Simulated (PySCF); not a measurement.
A PySCF script (with the pyscf-properties extension) for the NMR shieldings of 2,2,2-trifluoroethylamine (NCC(F)(F)F, C2H4F3N), on a GFN2-xTB, normal-mode sample at 1000 K geometry:

```python
import basis_set_exchange as bse
import numpy as np
from pyscf import gto, dft
from pyscf.prop import nmr

atoms = """
N     1.550537   -0.126574    0.420613
C     0.211122    0.462836    0.275287
C    -0.930399   -0.156723   -0.435606
F    -1.471129   -1.260366    0.069153
F    -2.015158    0.715908   -0.315033
F    -0.603245   -0.382544   -1.635223
H     1.699513   -0.740843    1.447084
H     1.495186   -0.696512   -0.554995
H    -0.444597    1.024441    1.081597
H     0.438707    1.485457   -0.280501
"""
names = dict.fromkeys(["N", "C", "F", "H"], "pcSseg-1")
basis = {el: gto.basis.parse(bse.get_basis(n, elements=[el], fmt="nwchem")) for el, n in names.items()}
mol = gto.M(atom=atoms, basis=basis, charge=0, verbose=0)
mf = dft.RKS(mol, xc="PBE0")
mf.grids.level = 2
mf.grids.alignment = dft.numint.BLKSIZE   # the property module wants whole blocks of grid points
mf.conv_tol = 1e-9
mf.kernel()

calc = nmr.RKS(mf)   # GIAO
C = mf.mo_coeff
Co = C[:, mf.mo_occ > 0]
resp = mf.gen_response(singlet=True, hermi=2)
def vind(x):   # induced exchange potential for any number of trial vectors
    d = np.einsum("pi,xij,qj->xpq", C, 2 * x.reshape(-1, C.shape[1], Co.shape[1]), Co, optimize=True)
    return np.einsum("xpq,pi,qj->xij", resp(d - d.transpose(0, 2, 1)), C, Co, optimize=True).ravel()
mo1, _ = nmr.rhf.solve_mo1(calc, with_cphf=vind)
sigma = calc.kernel(mo1)
for i, s in enumerate(sigma):   # ppm
    print("%2d %-2s %9.2f" % (i, mol.atom_pure_symbol(i), np.trace(s) / 3))
```

Question: Give the expected output.

Answer: 
```
 0 N     196.49
 1 C     128.90
 2 C      56.73
 3 F     272.47
 4 F     225.09
 5 F     279.51
 6 H      25.18
 7 H      26.30
 8 H      26.13
 9 H      25.77
```

These numbers come from an equivalent density-fitted implementation of the same equations, which agrees with the script to about 0.01 ppm for H and up to a few tenths of a ppm for heavy atoms, so last digits may differ.

The geometry is no minimum: GFN2-xTB, normal-mode sample at 1000 K.

Size and cost of the density-fitted run: 122 basis functions, 7.6 s wall time on 1 thread of an Arm Neoverse V2, shared host.
